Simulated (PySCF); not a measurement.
Match the calculated data to a structure.

* Polarisability: 37.6 au [CAM-B3LYP/def2-SVPD]
* UV, first state: lowest singlet excitation: 3.90 eV (318 nm, f = 0.001) [TDDFT CAM-B3LYP/def2-SVPD]
* Dipole: 4.83 D [CAM-B3LYP/def2-SVPD]
* Triplet: lowest triplet excitation (Tamm–Dancoff): 3.39 eV [TDA CAM-B3LYP/def2-SVPD]
* UV, strongest line: among the 8 lowest singlet transitions: S8 at 9.00 eV (138 nm, f = 0.375) [TDDFT CAM-B3LYP/def2-SVPD]
* Rotational structure: rotational constants A, B, C: 90.060, 5.225, 4.939 GHz [GFN2-xTB]

Electronic properties: PySCF, gas phase, density fitting. Levels stand in brackets. Isolated species at its GFN2-xTB geometry, gas phase.

**Question.** Which candidate is it?
A. `[H]/N=C/C#N` (C-cyanomethanimine)
B. `C=NC#N` (N-cyanomethanimine)
C. `C=C/C=C/C` (trans-1,3-pentadiene)

**Answer.** B. It is `C=NC#N`. Numbering: `[CH2:1]=[N:2][C:3]#[N:4]`. Its formula, C2H2N2, gives 3 degrees of unsaturation: 0 rings and 3 π bonds in the structure found. S1 is mainly HOMO→LUMO (weight 0.98); the largest Löwdin shares of the orbital it empties are 0.39 on the imine nitrogen, 0.30 on the cyano nitrogen, 0.17 on the cyano carbon and 0.08 on the imine carbon, of the orbital it fills 0.39 on the imine carbon, 0.27 on the imine nitrogen, 0.14 on the cyano nitrogen and 0.08 on the cyano carbon. The optimised geometry has point group Cs and is an asymmetric top.

The others, at the same levels:
- `[H]/N=C/C#N` fails: its computed lowest singlet excitation is 4.58 eV (271 nm, f = 0.001) (against 3.90 eV), lowest triplet excitation (Tamm–Dancoff) is 3.73 eV (against 3.39 eV) and static isotropic polarisability is 35.7 au (against 37.6 au).
- `C=C/C=C/C` fails: its computed lowest singlet excitation is 5.89 eV (210 nm, f = 0.831) (against 3.90 eV), static isotropic polarisability is 68.1 au (against 37.6 au) and rotational constant A is 28.811 GHz (against 90.060 GHz).

Each candidate is one conformer, not necessarily the lowest. Dipoles, sizes and rotational constants follow the conformer. The torsions of the flexible species, by atom-mapped SMILES:
- `[CH2:1]=[CH:2]/[CH:3]=[CH:4]/[CH3:5]`: C1–C2–C3–C4 180°

Time and hardware: 3 timed runs behind this (TDDFT CAM-B3LYP/def2-SVPD; inputs of 6 to 13 atoms) took 4.7 to 16 s of wall time each, on one thread (processor not recorded).
